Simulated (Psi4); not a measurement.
# wB97X/def2-TZVPPD run of H3S+ (sulfonium)

What is the vertical singlet–triplet gap of H3S+ (sulfonium) at wB97X/def2-TZVPPD? 

Program for the calculation: Psi4 1.11.

5 further runs of the same task are left out: 1 that didn't finish, 4 set aside as unsound or not needed.

### Step 1. The system as given

H3S+ has 4 atoms, charge +1, and is taken as a singlet. As SMILES, `[SH3+]`. The shape is that of a GFN2-xTB optimisation.

Bond lengths: S1–H2 1.356 Å, S1–H3 1.355 Å, S1–H4 1.355 Å. Angles: H2–S1–H3 93.7°, H2–S1–H4 93.7°, H3–S1–H4 93.7°.

### Step 2. Energy and gradient at wB97X/def2-TZVPPD

h3s.xyz reads:

```xyz
4
H3S
S      0.301620    -0.100910    -0.445950
H      0.848020     0.280920     0.734350
H     -0.494150    -1.037930     0.125030
H     -0.655500     0.857920    -0.413440
```

calc.py reads:

```python
import psi4

psi4.set_memory('1600 MB')
psi4.set_num_threads(1)
psi4.set_output_file('output.dat', False)

with open('h3s.xyz') as f:
    atoms = ''.join(f.readlines()[2:])
geom = psi4.geometry('1 1\n' + atoms + 'symmetry c1')

psi4.set_options({
    'basis': 'def2-TZVPPD',
    'reference': 'rks',
    'puream': True,
    'e_convergence': 1e-09,
    'd_convergence': 1e-08,
    'scf_type': 'pk',
    'dft_radial_points': 99,
    'dft_spherical_points': 590,
})

result, w = psi4.gradient('wb97x', return_wfn=True)
psi4.oeprop(w, 'WIBERG_LOWDIN_INDICES', 'LOWDIN_CHARGES', 'MAYER_INDICES', title='WB97X')
print('gradient / Eh bohr^-1')
print(result.np.round(6))
print(f'energy = {w.energy():.10f} Eh')
```

Run with:

```console
python calc.py
```

output.dat:

```text
[...]
  Running in c1 symmetry.
[...]
  Nuclear repulsion =   19.543150805021565
[...]
  Multiplicity = 1
[...]
  Nalpha       = 9
  Nbeta        = 9
[...]
    Number of basis functions: 102
[...]
   @RKS iter   1:  -399.64979426551213    2.56522e-01   2.79052e-03 DIIS/ADIIS
[...]
   @RKS iter   9:  -399.68235120467955   -2.35332e-11   6.09818e-09 DIIS
[...]
    Orbital Energies [Eh]
    ---------------------
    Doubly Occupied:
       1A    -89.202669     2A     -8.389735     3A     -6.349118
       4A     -6.349118     5A     -6.344131     6A     -1.222332
       7A     -0.859312     8A     -0.859282     9A     -0.761875
[...]
  @RKS Final Energy:  -399.68235120467955
   => Energetics <=
    Nuclear Repulsion Energy =             19.5431508050215648
    One-Electron Energy =                -584.1895609306070583
    Two-Electron Energy =                 184.9751409175847527
    DFT Exchange-Correlation Energy =     -20.0110819966788789
    Empirical Dispersion Energy =           0.0000000000000000
    VV10 Nonlocal Energy =                  0.0000000000000000
    Total Energy =                       -399.6823512046795486
[...]
 Multipole Moments:
 ------------------------------------------------------------------------------------
     Multipole            Electronic (a.u.)      Nuclear  (a.u.)        Total (a.u.)
 ------------------------------------------------------------------------------------
 L = 1.  Multiply by 2.5417464519 to convert [e a0] to [Debye]
 Dipole X            :          0.6427649           -1.0324127           -0.3896478
 Dipole Y            :         -0.2150711            0.3454012            0.1303301
 Dipole Z            :         -0.9501995            1.5264175            0.5762180
 Magnitude           :                                                    0.7076994
[...]
  -Total Gradient:
     Atom            X                  Y                   Z
    ------   -----------------  -----------------  -----------------
       1        0.003397274847    -0.001089231545    -0.005213323223
       2       -0.000060200393     0.000694621027     0.002440919293
       3       -0.001633445796    -0.000859184996     0.001685500009
       4       -0.001722453319     0.001241262955     0.001053811789
[...]
```

Standard output:

```text
Memory set to   1.490 GiB by Python driver.
  Threads set to 1 by Python driver.
gradient / Eh bohr^-1
[[ 3.397e-03 -1.089e-03 -5.213e-03]
 [-6.000e-05  6.950e-04  2.441e-03]
 [-1.633e-03 -8.590e-04  1.686e-03]
 [-1.722e-03  1.241e-03  1.054e-03]]
energy = -399.6823512047 Eh
```

Run time: 14 s. Hardware: 1 thread of Intel Xeon 6975P-C (Granite Rapids), shared host; peak memory 0.84 GiB.

### Step 3. The triplet at the same level

calc.inp reads:

```
memory 1600 MB

molecule geom {
  1 3
  S      0.56997919    -0.19069226    -0.84272337
  H      1.60252555     0.53086186     1.38772038
  H     -0.93380816    -1.96140344     0.23627246
  H     -1.23871547     1.62123384    -0.78128837
  units bohr
  symmetry c1
  no_reorient
  no_com
}

set {
  basis                def2-TZVPPD
  reference            uks
  puream               true
  e_convergence        1e-09
  d_convergence        1e-08
  scf_type             pk
  dft_radial_points    99
  dft_spherical_points 590
  maxiter              200
}

result, w = gradient("wb97x", return_wfn=True)
oeprop(w, "LOWDIN_CHARGES", "QUADRUPOLE", "WIBERG_LOWDIN_INDICES", title="WB97X")
```

Run with:

```console
psi4 -n 1 calc.inp calc.out
```

calc.out:

```text
[...]
  Running in c1 symmetry.
[...]
  Nuclear repulsion =   19.543150808473719
[...]
  Multiplicity = 3
[...]
  Nalpha       = 10
  Nbeta        = 8
[...]
    Number of basis functions: 102
[...]
   @UKS iter   1:  -399.33615793382916    5.70158e-01   2.74082e-03 ADIIS/DIIS
[...]
   @UKS iter  35:  -399.38468359935075    8.40714e-11   3.44082e-09 DIIS
[...]
   @S^2 Observed:                2.005790553E+00
[...]
    Orbital Energies [Eh]
    ---------------------
    Alpha Occupied:
       1A    -89.273436     2A     -8.449022     3A     -6.417561
       4A     -6.407972     5A     -6.403834     6A     -1.270847
       7A     -0.895115     8A     -0.894670     9A     -0.855221
      10A     -0.467564
    Alpha Virtual:
      11A     -0.212173    12A     -0.159357    13A     -0.082169
      14A     -0.080287    15A     -0.079487    16A     -0.063317
      17A     -0.056982    18A     -0.050425    19A      0.017847
      20A      0.061058    21A      0.065903    22A      0.082493
      23A      0.083349    24A      0.112992    25A      0.141597
[...]
  @UKS Final Energy:  -399.38468359935075
   => Energetics <=
    Nuclear Repulsion Energy =             19.5431508084737189
    One-Electron Energy =                -583.1122148510935403
    Two-Electron Energy =                 184.1935765268110572
    DFT Exchange-Correlation Energy =     -20.0091960835419407
    Empirical Dispersion Energy =           0.0000000000000000
    VV10 Nonlocal Energy =                  0.0000000000000000
    Total Energy =                       -399.3846835993507511
[...]
  -Total Gradient:
     Atom            X                  Y                   Z
    ------   -----------------  -----------------  -----------------
       1        0.023415986141    -0.044836012288     0.045071587137
       2       -0.032707246973     0.001540543539    -0.046025200008
       3        0.015368229965     0.048712152668    -0.024315466857
       4       -0.006112401622    -0.005428802967     0.025282426123
[...]
 Multipole Moments:
 ------------------------------------------------------------------------------------
     Multipole            Electronic (a.u.)      Nuclear  (a.u.)        Total (a.u.)
 ------------------------------------------------------------------------------------
 L = 1.  Multiply by 2.5417464519 to convert [e a0] to [Debye]
 Dipole X            :         -8.3440497            8.5496690            0.2056192
 Dipole Y            :          2.8581583           -2.8603839           -0.0022256
 Dipole Z            :         12.1929719          -12.6408695           -0.4478975
 Magnitude           :                                                    0.4928452
 L = 2.  Multiply by 1.3450342976 to convert [e a0^2] to [Debye ang]
 Quadrupole XX       :        -18.0584693           10.1725223           -7.8859470
 Quadrupole XY       :          0.0978374           -1.0650031           -0.9671657
[...]
```

Run time: 44 s. Hardware: 1 thread of Intel Xeon 6975P-C (Granite Rapids), shared host; peak memory 0.85 GiB.

### Step 4. What came out

At wB97X/def2-TZVPPD:

| quantity | value |
| --- | --- |
| singlet: total energy | -399.68235 Eh |
| singlet: HOMO energy | -20.73 eV |
| singlet: LUMO energy | -4.76 eV |
| singlet: HOMO–LUMO gap | 15.97 eV |
| singlet: largest force on an atom | 0.325 eV/Å |
| triplet: total energy | -399.38468 Eh |
| triplet: HOMO energy (highest over α and β) | -12.72 eV |
| triplet: ⟨S²⟩ | 2.006 |
| triplet: largest force on an atom | 3.484 eV/Å |
| vertical energy of the triplet above the singlet | 8.100 eV |

**Reading.** At this shape the triplet lies 8.10 eV (187 kcal/mol) above the singlet. The largest force (singlet) is 0.32 eV/Å: the shape isn't a stationary point for this species at this level.
